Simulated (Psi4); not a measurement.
# BHO2 (oxoborinic acid) at B2PLYP/def2-TZVPP (density fitting for correlation)

Aim: the energy change on altering one bond length of BHO2 (oxoborinic acid) at B2PLYP/def2-TZVPP (density fitting for correlation), from 2 runs. 

Program for the calculation: Psi4 1.11.

1 further run of the same task is left out (set aside as unsound or not needed).

**1. Starting point**

BHO2 has 4 atoms, charge 0, and is taken as a singlet. SMILES: `O=BO`. The shape is that of a PBE0-D4/def2-TZVP optimisation.

Bond lengths: O1–B2 1.210 Å, B2–O3 1.322 Å, O3–H4 0.960 Å. Angles: O1–B2–O3 177.5°, B2–O3–H4 117.0°.

**2. A single-point energy at B2PLYP/def2-TZVPP (density fitting for correlation)**

Contents of bho2.xyz:

```xyz
4
BHO2
O     -1.555100     0.523500     0.428500
B     -0.423900     0.132000     0.248600
O      0.816700    -0.302000     0.108600
H      1.162300    -0.353500    -0.785700
```

Contents of run.py:

```python
import psi4

psi4.set_memory('1600 MB')
psi4.set_num_threads(1)
psi4.set_output_file('psi4.out', False)

with open('bho2.xyz') as f:
    atoms = ''.join(f.readlines()[2:])
molecule = psi4.geometry('0 1\n' + atoms + 'symmetry c1')

options = {'basis': 'def2-TZVPP', 'puream': True, 'e_convergence': 1e-09, 'd_convergence': 1e-08, 'scf_type': 'pk', 'dft_radial_points': 99, 'dft_spherical_points': 590, 'num_frozen_docc': 3}
psi4.set_options(options)

E = psi4.energy('b2plyp', molecule=molecule)
print(f'total energy {E:.8f} hartree = {E * 27.211386:.5f} eV')
for k, v in sorted(psi4.core.scalar_variables().items()):
    print(f'{k:45s} {v:18.10f}')
```

The run is started by

```console
python run.py
```

psi4.out:

```text
Psi4 1.11 release

   => Loading Basis Set <=

    Name: DEF2-TZVPP
    Role: ORBITAL
    Keyword: BASIS

         ---------------------------------------------------------
                                   SCF
                              RKS Reference
                        1 Threads,   1525 MiB Core
         ---------------------------------------------------------

  ==> Geometry <==

    Molecular point group: c1
    Full point group: C1

    Geometry (in Angstrom), charge = 0, multiplicity = 1:

       Center              X                  Y                   Z               Mass
    ------------   -----------------  -----------------  -----------------  -----------------
         O           -1.207289231193     0.418065864451     0.189084827602    15.994914619570
         B           -0.076089231193     0.026565864451     0.009184827602    11.009305360000
         O            1.164510768807    -0.407434135549    -0.130815172398    15.994914619570
         H            1.510110768807    -0.458934135549    -1.025115172398     1.007825032230

  Running in c1 symmetry.

  Rotational constants: A =     25.46246  B =      0.31057  C =      0.30682 [cm^-1]
  Rotational constants: A = 763345.42928  B =   9310.56247  C =   9198.36950 [MHz]
  Nuclear repulsion =   54.005576575383920

  Charge       = 0
  Multiplicity = 1
  Electrons    = 22
  Nalpha       = 11
  Nbeta        = 11

  ==> Algorithm <==

  SCF Algorithm Type is PK.
  DIIS enabled.
  MOM disabled.
  Fractional occupation disabled.
  Guess Type is SAD.
  Energy threshold   = 1.00e-09
  Density threshold  = 1.00e-08
  Integral threshold = 1.00e-12

  ==> Primary Basis <==

  Basis Set: DEF2-TZVPP
    Blend: DEF2-TZVPP
    Number of shells: 39
    Number of basis functions: 107
    Number of Cartesian functions: 123
    Spherical Harmonics?: true
    Max angular momentum: 3

  ==> DFT Potential <==

   => LibXC <=

    Version 7.1.2

   => Composite Functional: B2PLYP <=

    B2PLYP Double Hybrid Exchange-Correlation Functional

    Deriv               =              1
    GGA                 =           TRUE
    Meta                =          FALSE

    Exchange Hybrid     =           TRUE
    MP2 Hybrid          =           TRUE

   => Exchange Functionals <=

    0.4700     XC_GGA_X_B88

   => Exact (HF) Exchange <=

    0.5300               HF

   => Correlation Functionals <=

    0.7300     XC_GGA_C_LYP

   => MP2 Correlation <=

    0.2700       MP2

   => LibXC Density Thresholds  <==

    XC_GGA_C_LYP:  1.00E-14
    XC_GGA_X_B88:  1.00E-15

   => Molecular Quadrature <=

    Radial Scheme          =       TREUTLER
    Pruning Scheme         =           NONE
    Nuclear Scheme         =       TREUTLER

    Blocking Scheme        =         OCTREE
    BS radius alpha        =              1
    Pruning alpha          =              1
    Radial Points          =             99
    Spherical Points       =            590
    Total Points           =         226588
    Total Blocks           =           1684
    Max Points             =            256
    Max Functions          =            106
    Weights Tolerance      =       1.00E-15

  ==> Integral Setup <==

  Using in-core PK algorithm.
   Calculation information:
      Number of atoms:                   4
      Number of AO shells:              39
      Number of primitives:             68
      Number of atomic orbitals:       123
      Number of basis functions:       107

      Integral cutoff                 1.00e-12
      Number of threads:                 1

  Performing in-core PK
  Using 33391062 doubles for integral storage.
  We computed 283991 shell quartets total.
  Whereas there are 304590 unique shell quartets.

  ==> DiskJK: Disk-Based J/K Matrices <==

    J tasked:                  Yes
    K tasked:                  Yes
    wK tasked:                  No
    Memory [MiB]:             1000
    Schwarz Cutoff:          1E-12

  Cached 20.0% of DFT collocation blocks in 0.110 [GiB].

  Minimum eigenvalue in the overlap matrix is 1.4151128591E-04.
  Reciprocal condition number of the overlap matrix is 2.3569503283E-05.
    Using symmetric orthogonalization.

  ==> Pre-Iterations <==

  SCF Guess: Superposition of Atomic Densities via on-the-fly atomic UHF (no occupation information).

   -------------------------
    Irrep   Nso     Nmo
   -------------------------
     A        107     107
   -------------------------
    Total     107     107
   -------------------------

  ==> Iterations <==

                        Total Energy        Delta E     RMS |[F,P]|

   @RKS iter SAD:  -174.84670288050927   -1.74847e+02   0.00000e+00
   @RKS iter   1:  -175.52407408354270   -6.77371e-01   7.78227e-03 DIIS/ADIIS
   @RKS iter   2:  -175.33849900962215    1.85575e-01   1.01227e-02 DIIS/ADIIS
   @RKS iter   3:  -175.75924945625849   -4.20750e-01   1.32917e-03 DIIS/ADIIS
   @RKS iter   4:  -175.76616350796914   -6.91405e-03   3.95738e-04 DIIS/ADIIS
   @RKS iter   5:  -175.76672503862315   -5.61531e-04   6.10572e-05 DIIS
   @RKS iter   6:  -175.76674298710500   -1.79485e-05   1.30036e-05 DIIS
   @RKS iter   7:  -175.76674395019495   -9.63090e-07   1.38488e-06 DIIS
   @RKS iter   8:  -175.76674397572549   -2.55305e-08   3.31920e-07 DIIS
   @RKS iter   9:  -175.76674397724048   -1.51499e-09   1.02609e-07 DIIS
   @RKS iter  10:  -175.76674397739154   -1.51061e-10   2.02642e-08 DIIS
   @RKS iter  11:  -175.76674397740001   -8.46967e-12   4.53612e-09 DIIS
  Energy and wave function converged.

  ==> Post-Iterations <==

   Electrons on quadrature grid:
      Ntotal   =   22.0000000374 ; deviation = 3.744e-08

    Orbital Energies [Eh]
    ---------------------

    Doubly Occupied:

       1A    -19.805545     2A    -19.709111     3A     -7.169897
       4A     -1.238312     5A     -1.116537     6A     -0.708679
       7A     -0.548733     8A     -0.515421     9A     -0.494154
      10A     -0.408475    11A     -0.399723

    Virtual:

      12A      0.012668    13A      0.093589    14A      0.095871
      15A      0.104827    16A      0.164354    17A      0.202951
      18A      0.212727    19A      0.284475    20A      0.386104
      21A      0.417833    22A      0.429728    23A      0.472570
      24A      0.486791    25A      0.497597    26A      0.588907
      27A      0.643535    28A      0.645072    29A      0.680197
      30A      0.752633    31A      0.780698    32A      0.791234
      33A      0.821986    34A      0.861470    35A      0.928069
      36A      0.944699    37A      1.036097    38A      1.105840
      39A      1.163009    40A      1.264720    41A      1.497893
      42A      1.508299    43A      1.583634    44A      1.716428
      45A      1.719181    46A      1.740293    47A      1.759576
      48A      1.787680    49A      1.812205    50A      1.910676
      51A      1.937958    52A      1.991561    53A      2.034889
      54A      2.087969    55A      2.160527    56A      2.240546
      57A      2.346676    58A      2.417104    59A      2.483712
      60A      2.525025    61A      2.641676    62A      2.649201
      63A      2.829016    64A      3.002029    65A      3.062311
      66A      3.110090    67A      3.213194    68A      3.260671
      69A      3.317891    70A      3.442172    71A      3.444263
      72A      3.495286    73A      3.719281    74A      4.033629
      75A      4.124985    76A      4.127449    77A      4.346267
      78A      4.470113    79A      4.564225    80A      4.962388
      81A      5.357346    82A      5.357986    83A      5.428977
      84A      5.505130    85A      5.674553    86A      5.685837
      87A      5.833411    88A      5.930393    89A      6.050488
      90A      6.090683    91A      6.543107    92A      6.575548
      93A      6.681043    94A      6.704577    95A      6.718254
      96A      6.764601    97A      6.794678    98A      6.823692
      99A      6.987212   100A      7.064993   101A      7.096058
     102A      7.379164   103A      7.459337   104A      7.593068
     105A     17.084009   106A     44.296433   107A     44.383195

    Final Occupation by Irrep:
              A
    DOCC [    11 ]
    NA   [    11 ]
    NB   [    11 ]

  @RKS Final Energy:  -175.76674397740001

   => Energetics <=

    Nuclear Repulsion Energy =             54.0055765753839196
    One-Electron Energy =                -347.8446106797818516
    Two-Electron Energy =                 128.4526073086820475
    DFT Exchange-Correlation Energy =     -10.3803171816841555
    Empirical Dispersion Energy =           0.0000000000000000
    VV10 Nonlocal Energy =                  0.0000000000000000
    Total Energy =                       -175.7667439774000115

Computation Completed

Properties will be evaluated at   0.000000,   0.000000,   0.000000 [a0]

Properties computed using the SCF density matrix

 Multipole Moments:

 ------------------------------------------------------------------------------------
     Multipole            Electronic (a.u.)      Nuclear  (a.u.)        Total (a.u.)
 ------------------------------------------------------------------------------------

 L = 1.  Multiply by 2.5417464519 to convert [e a0] to [Debye]
 Dipole X            :         -0.1988587            1.4880401            1.2891814
 Dipole Y            :          0.0588347           -0.4555203           -0.3966857
 Dipole Z            :          0.1545457           -0.9694934           -0.8149477
 Magnitude           :                                                    1.5759086

 ------------------------------------------------------------------------------------

	total time  =          7 seconds =       0.12 minutes

   => Loading Basis Set <=

    Name: (DEF2-TZVPP AUX)
    Role: RIFIT
    Keyword: DF_BASIS_MP2

	 --------------------------------------------------------
	                          DF-MP2
	      2nd-Order Density-Fitted Moller-Plesset Theory
	              RMP2 Wavefunction,   1 Threads

	 --------------------------------------------------------

   => Auxiliary Basis Set <=

  Basis Set: (DEF2-TZVPP AUX)
    Blend: DEF2-TZVPP-RI
    Number of shells: 76
    Number of basis functions: 258
    Number of Cartesian functions: 320
    Spherical Harmonics?: true
    Max angular momentum: 4

	 --------------------------------------------------------
	                 NBF =   107, NAUX =   258
	 --------------------------------------------------------
	   CLASS    FOCC     OCC    AOCC    AVIR     VIR    FVIR
	   PAIRS       3      11       8      96      96       0
	 --------------------------------------------------------

	-----------------------------------------------------------
	 ==================> DF-MP2 Energies <====================
	-----------------------------------------------------------
	 Reference Energy          =    -175.7667439774000115 [Eh]
	 Singles Energy            =      -0.0000000000000000 [Eh]
	 Same-Spin Energy          =      -0.1780181827368666 [Eh]
	 Opposite-Spin Energy      =      -0.4987982044222572 [Eh]
	 Correlation Energy        =      -0.6768163871591237 [Eh]
	 Total Energy              =    -176.4435603645591470 [Eh]
	-----------------------------------------------------------
	 ================> DF-SCS-MP2 Energies <==================
	-----------------------------------------------------------
	 SCS Same-Spin Scale       =       0.3333333333333333 [-]
	 SCS Opposite-Spin Scale   =       1.2000000000000000 [-]
	 SCS Same-Spin Energy      =      -0.0593393942456222 [Eh]
	 SCS Opposite-Spin Energy  =      -0.5985578453067086 [Eh]
	 SCS Correlation Energy    =      -0.6578972395523308 [Eh]
	 SCS Total Energy          =    -176.4246412169523524 [Eh]
	-----------------------------------------------------------

    B2PLYP Energy Summary
    ---------------------
    DFT Reference Energy                  =  -175.7667439774000115
    Scaled MP2 Correlation                =    -0.1827404245329634
    @Final double-hybrid DFT total energy =  -175.9494844019329776

	total time  =          0 seconds =       0.00 minutes
```

The script printed:

```text
total energy -175.94948440 hartree = -4787.82934 eV
B2PLYP DOUBLE-HYBRID CORRECTION ENERGY             -0.1827404245
B2PLYP TOTAL ENERGY                              -175.9494844019
CURRENT ENERGY                                   -175.9494844019
CURRENT REFERENCE ENERGY                         -175.7667439774
DD SOLVATION ENERGY                                 0.0000000000
DFT FUNCTIONAL TOTAL ENERGY                      -175.7667439774
DFT TOTAL ENERGY                                 -175.9494844019
DFT VV10 ENERGY                                     0.0000000000
DFT XC ENERGY                                     -10.3803171817
DOUBLE-HYBRID CORRECTION ENERGY                    -0.1827404245
GRID ELECTRONS ALPHA                               11.0000000187
GRID ELECTRONS BETA                                11.0000000187
GRID ELECTRONS TOTAL                               22.0000000374
NUCLEAR REPULSION ENERGY                           54.0055765754
ONE-ELECTRON ENERGY                              -347.8446106798
PCM POLARIZATION ENERGY                             0.0000000000
PE ENERGY                                           0.0000000000
SCF ITERATION ENERGY                             -175.7667439774
SCF ITERATIONS                                     11.0000000000
SCF TOTAL ENERGY                                 -175.7667439774
TWO-ELECTRON ENERGY                               128.4526073087
XC GRID RADIAL POINTS                              99.0000000000
XC GRID SPHERICAL POINTS                          590.0000000000
XC GRID TOTAL POINTS                           226588.0000000000
```

Wall time 9 s (1 thread of Intel Xeon 6975P-C (Granite Rapids), shared host); peak memory 0.58 GiB.

[end of part 1 of 2]
